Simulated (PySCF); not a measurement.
Work out the structure from these simulated measurements.

Formula: C3H4O2.

| Item | Value |
| --- | --- |
| 13C NMR | chemical shifts (computed TMS as zero) by class: 201.8 (1 C), 96.7 (2 C) ppm [GIAO KT2/pcSseg-2] |
| UV, first state | lowest singlet excitation: 4.40 eV (282 nm, f = 0.000) [TDDFT PBE0/def2-SVPD] |
| Dipole | 1.06 D [PBE0/def2-SVPD] |
| Triplet | lowest triplet excitation (Tamm–Dancoff): 3.81 eV [TDA PBE0/def2-SVPD] |
| UV, strongest line | among the 10 lowest singlet transitions: S4 at 7.33 eV (169 nm, f = 0.058) [TDDFT PBE0/def2-SVPD] |
| Rotational structure | rotational constants A, B, C: 12.348, 4.994, 3.727 GHz [PBE0-D3(BJ)/def2-SVP] |
| Polarisability | 41.3 au [PBE0/def2-SVPD] |
| NMR, other nuclei | isotropic shieldings of nuclei other than C and H, by class: -270 (1 O), 331 (1 O) ppm [GIAO KT2/pcSseg-2] |
| XPS | C1s 292.7 (×2), C1s 294.0, O1s 538.6, O1s 538.9 eV [ΔSCF SCAN, pcX-2 on the ionised atom, pcseg-1 elsewhere, spin-free X2C] |
| 1H NMR | chemical shifts (computed TMS as zero) by class: 5.48 (4 H) ppm [GIAO KT2/pcSseg-2] |

The electronic properties come from PySCF, for the isolated species, density fitting. Levels stand in brackets. Geometry: PBE0-D3(BJ)/def2-SVP; no solvent, vibrations or thermal averaging. NMR values are class means; diastereotopic atoms form classes of their own.

Question: Propose a structure and show how it fits.

Answer: Numbering: `[O:1]=[C:2]1[CH2:3][O:4][CH2:5]1`. Its formula, C3H4O2, gives 2 degrees of unsaturation: 1 ring and 1 π bond in the structure found. 3 carbons fall into 2 classes; from least to most shielded: ketone carbonyl carbon [C2] (201.8 ppm), ring sp3 carbon bound to oxygen [C3/C5] (96.7 ppm, 2 C). All hydrogens form one class (5.48 ppm): methylene hydrogen. The other shieldings belong to: -270 ppm, ketone oxygen [O1]; 331 ppm, cyclic ether oxygen [O4]. The core levels belong to: C1s 292.7 eV, sp3 carbon bound to oxygen [C3/C5]; C1s 294.0 eV, ketone carbonyl carbon [C2]; O1s 538.6 eV, ketone oxygen [O1]; O1s 538.9 eV, cyclic ether oxygen [O4]. S1 is mainly HOMO→LUMO (weight 0.99); the largest Löwdin shares of the orbital it empties are 0.52 on the ketone oxygen, 0.14 on the ketone carbonyl carbon and 0.14 on each of 2 atoms of one kind (sp3 carbon bound to oxygen), of the orbital it fills 0.38 on the ketone carbonyl carbon, 0.32 on the ketone oxygen and 0.08 on each of 2 atoms of one kind (sp3 carbon bound to oxygen). The optimised geometry has point group C2v and is an asymmetric top. Structure: 3-oxetanone (`O=C1COC1`). Computed isomers that give other values at the same levels: `C=COC=O` (rotational constant A: 20.938 GHz; this holds for the one conformer computed); `O=C[C@H]1CO1` (rotational constant A: 18.626 GHz; this holds for the one conformer computed); `COC=C=O` (rotational constant A: 13.326 GHz; this holds for the one conformer computed). The assignments are read from this structure; whether some other isomer fits the data as well wasn't checked.

Run times: 7 timed runs behind this (inputs of 9 atoms) took 13 to 35 s of wall time each (median 24 s), on one thread of Arm Neoverse V1 (where recorded). Of these: PBE0-D3(BJ)/def2-SVP geometry optimisation (4 runs), 13 to 29 s each; KT2/pcSseg-2 NMR shielding, 31 s; TDDFT PBE0/def2-SVPD, 35 s. Each time covers all that its run computed. Some hosts were shared with other jobs.
